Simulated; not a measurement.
Spin states of BF, started from a rough parent molecule geometry. Each multiplicity (1, 3) was relaxed separately, from its own PBE0/def2-TZVP geometry; that of the singlet:

```xyz
2

B     -0.3356    -0.2786    -0.4568
F      0.3356     0.2786     0.4568
```

Charge 0. Energies are electronic, without zero-point terms. Runs at multiplicity 5 are not shown (unconverged, doubtful or too high), so this orders the listed states alone. The multiplicity alone is fixed; the spatial state is the one that the search reached.

What spin state does frozen-core CCSD(T)/def2-TZVP (unrestricted) prefer here?

Singlet < triplet. The singlet lies lowest; the triplet follows 83.1 kcal/mol above it.

```tsv
state	ΔE (kcal/mol)	<S²> of the reference	point group	bonding	Hessian
singlet	0.0	0.00	C∞v	same bonds	minimum
triplet	83.1	2.00	C∞v	same bonds	minimum
```

- singlet: Bonds (Å): B1–F2 1.273.
- triplet: Distances (Å): B1–F2 1.318.
